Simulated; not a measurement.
**Which isomer of CH6N2O gives these data?**

These gas-phase data were calculated for one isomer of CH6N2O at B3LYP-D3(BJ)/def2-SVP (harmonic, unscaled wavenumbers; equilibrium rotational constants with average atomic masses):

```
rotational constants            : 16.38, 5.642, 4.688 GHz
all wavenumbers above 1500 cm⁻¹ : 3800, 3549, 3453, 3439, 3104, 3024, 1654, 1509
dipole moment                   : 1.74 D (PBE0/def2-TZVPD)
```

Candidates:

(1) `NC(N)O`, a singlet
(2) `NNCO`, a singlet

Problem. Which candidate do the data belong to?

Solution. Candidate (2). 3 modes lie between 3250 and 3800 cm⁻¹, one for each N–H bond, while (1) has 4.

The same quantities for all candidates:

```tsv
	rotational constants (GHz)	wavenumbers above 1500 cm⁻¹	dipole (D)	E above the lowest, B3LYP-D3(BJ)/def2-SVP (kcal/mol)
(1)	9.558, 8.703, 5.175	3818, 3590, 3570, 3491, 3475, 2961, 1614, 1607	2.77	0.0
(2)	16.38, 5.642, 4.688	3800, 3549, 3453, 3439, 3104, 3024, 1654, 1509	1.74	24.6
```

Harmonic stretches to hydrogen usually lie a few per cent above observed fundamentals. Each candidate is one conformer. Programs: an electronic-structure code.

Timing: 6 timed runs behind this (inputs of 10 atoms) took 2.2 to 38 s of wall time each (median 10 s), on 2 threads of Intel Xeon 6975P-C (Granite Rapids). Launch command: `dft run input.yaml --threads 2 --pin off --max-ram 4350MiB --events-out events.jsonl --progress --plain --runs-dir runs`. The hosts were shared, and the program was a development build.
